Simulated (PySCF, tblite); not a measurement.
# Complex of chlorine and thioformaldehyde

A gas-phase complex of chlorine and thioformaldehyde; neutral, singlet. The structure comes from a short search (6 tight-binding starts) and was relaxed by PBE0-D3(BJ)/def2-SVPD; another way of binding may lie lower. Frequencies by PBE0-D3(BJ)/def2-SVPD show no clear imaginary mode.

| part | name | SMILES | atoms | charge | multiplicity |
| --- | --- | --- | --- | --- | --- |
| 1 | chlorine | ClCl | 1–2 | 0 | 1 |
| 2 | thioformaldehyde | C=S | 3–6 | 0 | 1 |

```tsv
atom	part	x (Å)	y (Å)	z (Å)
Cl1	1	1.591	0.809	0.015
Cl2	1	-0.479	0.387	0.411
C3	2	4.055	2.852	0.468
S4	2	4.101	1.480	-0.369
H5	2	3.133	3.189	0.958
H6	2	4.943	3.489	0.563
```

Contacts between parts, classed by geometry: Cl1···S4 2.626 Å (short halogen bond, 176°).

Deforming the relaxed parts to their shape here costs 4.6 kcal/mol, which the interaction energies leave out.

Interaction energies are complex less parts, with the parts frozen as they stand in it; counterpoise-corrected, in kcal/mol (PySCF).

Task: Give the interaction energy at each level run.

Result: 
```csv
level,interaction,superposition error removed
wB97M-D3(BJ)/def2-TZVPD,-5.02,-0.21
PBE0-D3(BJ)/def2-TZVPD,-11.18,-0.24
RI-MP2/aug-cc-pVTZ,-7.22,-0.92
```

Task: What holds them together? Decompose the wB97M-D3(BJ)/def2-TZVPD energy: frozen parts, their antisymmetrised product, then relaxation.

Result: electrostatic -25.4, Pauli repulsion +44.1, orbital relaxation -22.5, dispersion correction -1.5 kcal/mol, which sum to the value before the counterpoise correction; the Pauli term holds the exchange-correlation of the frozen density too. Of the attraction, 51 % is electrostatic, 46 % is orbital relaxation, 3 % is dispersion correction.

The parts were also relaxed and run alone, at the levels used for the complex: shieldings by PBE0/pcSseg-2.

Values alone: Cl2–Cl1 bond (Å): 2.029; shielding of Cl1 (ppm): 543.6; shielding of S4 (ppm): -839.4; shielding of Cl2 (ppm): 543.6.

Task: What does binding change?

Result: 
```json
{"property": "Cl2–Cl1 bond (Å)", "alone": "2.029", "in the complex": "2.150", "change": "+0.120"}
{"property": "shielding of Cl1 (ppm)", "alone": "543.6", "in the complex": "508.7", "change": "-34.9"}
{"property": "shielding of S4 (ppm)", "alone": "-839.4", "in the complex": "-584.8", "change": "+254.5"}
{"property": "shielding of Cl2 (ppm)", "alone": "543.6", "in the complex": "401.1", "change": "-142.5"}
```

Task: What are the binding energy from relaxed parts (wB97M-D3(BJ)/def2-TZVPD), and ΔH and ΔG of association at 298.15 K and 1 atm?

Result: -0.39 kcal/mol, 0.73 with zero-point energy; ΔH 0.6 and ΔG +8.9 kcal/mol, from harmonic vibrations by PBE0-D3(BJ)/def2-SVPD with low modes damped.

Run times: 6 timed runs behind this (inputs of 6 atoms) took 6.2 s to 3.2 min of wall time each (median 18 s), on one thread of Arm Neoverse V2. For example: PBE0/pcSseg-2 NMR shielding in PySCF, 20 s. The hosts were shared with other jobs, which can slow a run.
